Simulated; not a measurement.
Input (CCSD(T)/STO-3G):

Input:
```yaml
crystal:
  periodic: [false, false, false]
  atoms:
    - {symbol: C, position_ang: [-0.12186025, -1.69074357, 0.02215318]}
    - {symbol: C, position_ang: [0.54218933, -0.56026688, 0.01153545]}
    - {symbol: C, position_ang: [-0.07823455, 0.72517373, -0.01044128]}
    - {symbol: H, position_ang: [0.10845327, -2.74335182, 0.03814959]}
    - {symbol: H, position_ang: [1.63433789, -0.55645278, 0.01934692]}
    - {symbol: N, position_ang: [-0.54219405, 1.77926070, -0.02814008]}
basis:
  gaussian:
    orbitals: STO-3G
magnetization: {spin_polarized: true, initial_magnetization: 1}
correlation: {method: ccsd_t, electrons: outside_noble_gas}
```

Output:

```
Functional definition: HF
integrals: 0.00 GiB planned
301 factors; integrals over basis functions are off by at most 5.2e-5 eV
mean field: 0.05 GiB planned
mean field evaluation 1: about -4539.5200 eV, gradient 2.4e1 eV
mean field evaluation 2: about -4539.5760 eV, gradient 2.4e1 eV
mean field evaluation 4: about -4543.4105 eV, gradient 2.5e0 eV
mean field evaluation 8: about -4543.5392 eV, gradient 1.2e0 eV
mean field evaluation 16: about -4544.0437 eV, gradient 2.6e-6 eV
mean field evaluation 32: about -4543.9867 eV, gradient 1.1e-1 eV
mean field evaluation 64: about -4543.5007 eV, gradient 1.3e0 eV
mean field evaluation 96: about -4542.6452 eV, gradient 3.5e0 eV
mean field evaluation 128: about -4543.2918 eV, gradient 5.0e-1 eV
mean field evaluation 160: about -4539.5504 eV, gradient 1.1e0 eV
mean field evaluation 192: about -4537.4325 eV, gradient 4.0e-2 eV
mean field -4544.04365043 eV, -166.9905240900 hartree, gradient 1.1e-6 eV, S^2 1.404271; 7 other end points of the search recorded, 0 dependent functions left out
4 core orbitals not correlated
reference -4544.04365043 eV, -166.9905240900 hartree; 10, 9 occupied and 8, 9 virtual orbitals, 301 factors
second order -5.22095777 eV of doubles, -0.00000000 eV of singles
coupled cluster: 0.06 GiB planned
cycle   1  -5.79146164 eV  change   -5.7e-1 eV  update   1.1e-1
cycle   2  -6.60604054 eV  change   -8.1e-1 eV  update   7.4e-2
cycle   3  -6.99721637 eV  change   -3.9e-1 eV  update   4.3e-2
cycle   4  -7.07062138 eV  change   -7.3e-2 eV  update   2.2e-2
cycle   5  -7.09264009 eV  change   -2.2e-2 eV  update   1.1e-2
cycle   6  -7.11880989 eV  change   -2.6e-2 eV  update   6.7e-3
cycle   7  -7.12383670 eV  change   -5.0e-3 eV  update   2.9e-3
cycle   8  -7.12904292 eV  change   -5.2e-3 eV  update   1.5e-3
cycle   9  -7.13237470 eV  change   -3.3e-3 eV  update   8.6e-4
cycle  10  -7.13159015 eV  change    7.8e-4 eV  update   3.9e-4
cycle  11  -7.13158319 eV  change    7.0e-6 eV  update   1.8e-4
cycle  12  -7.13151452 eV  change    6.9e-5 eV  update   6.9e-5
cycle  13  -7.13152687 eV  change   -1.2e-5 eV  update   3.3e-5
cycle  14  -7.13156216 eV  change   -3.5e-5 eV  update   1.9e-5
cycle  15  -7.13155462 eV  change    7.5e-6 eV  update   1.1e-5
cycle  16  -7.13154127 eV  change    1.3e-5 eV  update   5.0e-6
cycle  17  -7.13153366 eV  change    7.6e-6 eV  update   2.0e-6
coupled cluster: 0.06 GiB planned
perturbative correction -0.11211331 eV, -0.0041200882 hartree
Total energy: -4551.28729741 eV, -167.2567232064 hartree
```

It need not be the lowest isomer of its formula.

The determinant is spin-contaminated: <S^2> is 1.40 against 0.75 for a pure state.
